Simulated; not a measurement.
Harmonic frequencies (cm⁻¹) at PBE0-D4/def2-TZVP from the program: 133, 170, 234, 272, 349, 445, 454, 691, 860, 931, 1016, 1058, 1061, 1091, 1162, 1349, 1406, 1414, 1463, 1472, 1474, 1485, 1752, 3043, 3055, 3093, 3114, 3145, 3157, 3183.

(1) Which molecule is it?
A. `C=CC(C)Cl`
B. `C[C@H]1C[C@@H]1Cl`
C. `C=C(Cl)CC`
D. `C/C=C(\C)Cl`

## Answers

(1) D.

Wall times of runs on species here: PBE0-D4/def2-TZVP vibrational analysis (4 runs), 2.3 to 2.9 min each. They ran on 4 threads of Arm Neoverse V1 or Arm Neoverse V2. Shared hosts; development build.
